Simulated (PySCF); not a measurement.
Species: C3H3N3.
Numbering: `[cH:1]1[cH:2][n:3][n:4][cH:5][n:6]1` (hydrogens: H7 on C1; H8 on C2; H9 on C5)

The same species was optimised twice, with GFN2-xTB and with PBE0-D3(BJ)/def2-SVP (PySCF), and the same property calculations (PySCF, gas phase) were run on both structures.

```
  coordinate  GFN2-xTB  PBE0-D3(BJ)/def2-SVP  change
   N3–N4 (Å)     1.302                 1.317  +0.015
   N4–C5 (Å)     1.317                 1.329  +0.012
   C2–N3 (Å)     1.320                 1.327  +0.007
   C5–N6 (Å)     1.330                 1.333  +0.003
   C1–N6 (Å)     1.319                 1.322  +0.003
   C1–C2 (Å)     1.397                 1.398  +0.001
N4–C5–N6 (°)     125.8                 126.6    +0.8
C1–C2–N3 (°)     120.5                 121.2    +0.7
C2–N3–N4 (°)     119.3                 118.6    -0.7
C1–N6–C5 (°)     115.3                 114.8    -0.5
N3–N4–C5 (°)     119.0                 118.5    -0.5
C2–C1–N6 (°)     120.0                 120.3    +0.3
```

Rotational constants: A = 6671, B = 6314, C = 3244 MHz (GFN2-xTB) against A = 6631, B = 6218, C = 3209 MHz (PBE0-D3(BJ)/def2-SVP). Point groups within 0.08 Å: Cs and Cs.

On the GFN2-xTB structure: HOMO (eV) -6.98 [PBE0/pcSseg-1]; LUMO (eV) -2.16 [PBE0/pcSseg-1]; dipole (D) 2.66 [PBE0/pcSseg-1]; GIAO shielding of C1 (ppm) 33.5 [PBE0/pcSseg-1]; GIAO shielding of C2 (ppm) 29.0 [PBE0/pcSseg-1]; GIAO shielding of N3 (ppm) -229.9 [PBE0/pcSseg-1]; GIAO shielding of N4 (ppm) -176.9 [PBE0/pcSseg-1]; GIAO shielding of C5 (ppm) 22.9 [PBE0/pcSseg-1]; GIAO shielding of N6 (ppm) -65.8 [PBE0/pcSseg-1].

**Question.** What do these properties become on the PBE0-D3(BJ)/def2-SVP structure?

**Answer.** 
```json
{"property": "HOMO (eV)", "level": "PBE0/pcSseg-1", "on GFN2-xTB": "-6.98", "on PBE0-D3(BJ)/def2-SVP": "-7.10", "change": "-0.12"}
{"property": "LUMO (eV)", "level": "PBE0/pcSseg-1", "on GFN2-xTB": "-2.16", "on PBE0-D3(BJ)/def2-SVP": "-2.23", "change": "-0.07"}
{"property": "dipole (D)", "level": "PBE0/pcSseg-1", "on GFN2-xTB": "2.66", "on PBE0-D3(BJ)/def2-SVP": "2.68", "change": "+0.02"}
{"property": "energy, GFN2-xTB geometry as zero (kcal/mol)", "level": "PBE0/pcSseg-1", "on GFN2-xTB": "0.0", "on PBE0-D3(BJ)/def2-SVP": "-0.5", "change": "-0.5"}
{"property": "GIAO shielding of C1 (ppm)", "level": "PBE0/pcSseg-1", "on GFN2-xTB": "33.5", "on PBE0-D3(BJ)/def2-SVP": "32.5", "change": "-1.0"}
{"property": "GIAO shielding of C2 (ppm)", "level": "PBE0/pcSseg-1", "on GFN2-xTB": "29.0", "on PBE0-D3(BJ)/def2-SVP": "27.0", "change": "-2.0"}
{"property": "GIAO shielding of N3 (ppm)", "level": "PBE0/pcSseg-1", "on GFN2-xTB": "-229.9", "on PBE0-D3(BJ)/def2-SVP": "-235.2", "change": "-5.3"}
{"property": "GIAO shielding of N4 (ppm)", "level": "PBE0/pcSseg-1", "on GFN2-xTB": "-176.9", "on PBE0-D3(BJ)/def2-SVP": "-184.8", "change": "-7.9"}
{"property": "GIAO shielding of C5 (ppm)", "level": "PBE0/pcSseg-1", "on GFN2-xTB": "22.9", "on PBE0-D3(BJ)/def2-SVP": "19.6", "change": "-3.3"}
{"property": "GIAO shielding of N6 (ppm)", "level": "PBE0/pcSseg-1", "on GFN2-xTB": "-65.8", "on PBE0-D3(BJ)/def2-SVP": "-66.5", "change": "-0.7"}
```

The heavy atoms differ by 0.009 Å rms after alignment. Among bonds between heavy atoms N3–N4 changes most (+0.015 Å). Changes are differences of the printed values. Neither structure is proved a minimum here.

Wall times with 9 atoms in the input: PBE0/pcSseg-1 NMR shielding (2 runs), 10 to 15 s each; PBE0-D3(BJ)/def2-SVP geometry optimisation, 47 s. They ran on one thread of Arm Neoverse N1 (where recorded). The times give a sense of scale, and aren't a controlled comparison. Some hosts were shared with other jobs, which can slow a run.
